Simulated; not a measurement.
Born–Oppenheimer molecular dynamics of CH2NO + H4N (10 atoms, charge 0, multiplicity 1). It starts from a relaxed structure.

All numbers below come from UKS PBE/STO-3G.

```yaml
ensemble: NVT, Nosé–Hoover chain
time_step: 2 fs
steps_asked: 120
set_temperature: 3000 K
thermostat: time constant 300 fs, chain length 1
seed: 32276
```

First frame:

```xyz
10
Properties=species:S:1:pos:R:3
N 0.140 -0.269 -1.411
H -0.614 -0.606 -2.066
H -0.116 0.778 -0.797
H 1.040 -0.259 -1.960
N 0.089 -0.693 0.987
C -0.203 0.626 1.210
O -0.328 1.511 0.220
H 0.192 -0.831 -0.326
H 0.145 -1.256 1.884
H -0.346 0.999 2.259
```

(1) What does the run give?

(2) What happens to the structure?

(3) How do temperature and energy run in time?

Answers

(1) All steps were run.

- steps done: 120
- time covered: 240 fs
- mean temperature over the second half: 1586 K
- spread of the potential energy over the second half: 36.3 meV per atom
- mean potential energy of the second half above the start: 835.0 meV per atom

The conserved energy changed by up to 20000 meV per atom, so the integration failed: the time step of 2 fs is too long for the fastest motions that this run met, and the later frames carry no physical meaning.

(2) Parted: N1–H2 1.05 → 118.87 Å, N1–H8 1.22 → 10.66 Å. Joined: N1–N5 2.44 → 1.53 Å. It ends as CH4N2O + H + H. Pairs count as bonded within 1.25 times the sum of covalent radii (0.12 Å more for H–H). This is one draw of velocities; another would differ in detail.

(3) 
```csv
time (fs),T (K),potential energy less start (eV),conserved less start (meV/atom)
0.0,3000,0.000,0.00
8.0,1142,4.979,305.76
16.0,4236,3.559,483.56
24.0,959,6.534,441.97
32.0,35518,18.155,5177.29
40.0,180853,10.827,20161.22
48.0,159391,12.100,20154.93
56.0,132454,11.256,20201.43
64.0,103517,10.143,20196.49
72.0,75848,10.684,20170.51
80.0,54345,11.028,20224.80
88.0,39008,10.237,20290.63
96.0,27072,10.311,20345.28
104.0,18625,9.502,20298.06
112.0,12441,9.409,20269.00
120.0,8174,9.400,20254.99
128.0,5824,8.763,20238.57
136.0,3936,8.861,20253.00
144.0,2759,8.610,20246.11
152.0,2000,8.544,20258.63
160.0,1343,8.563,20261.39
168.0,955,8.364,20250.53
176.0,763,8.178,20247.76
184.0,564,8.119,20248.00
192.0,330,8.211,20251.67
200.0,283,8.055,20245.54
208.0,208,8.060,20246.33
216.0,144,8.063,20246.88
224.0,111,8.035,20247.00
232.0,106,7.981,20245.47
240.0,62,7.989,20245.01
```

Run time: 3.7 min on 1 CPU thread of a shared host.
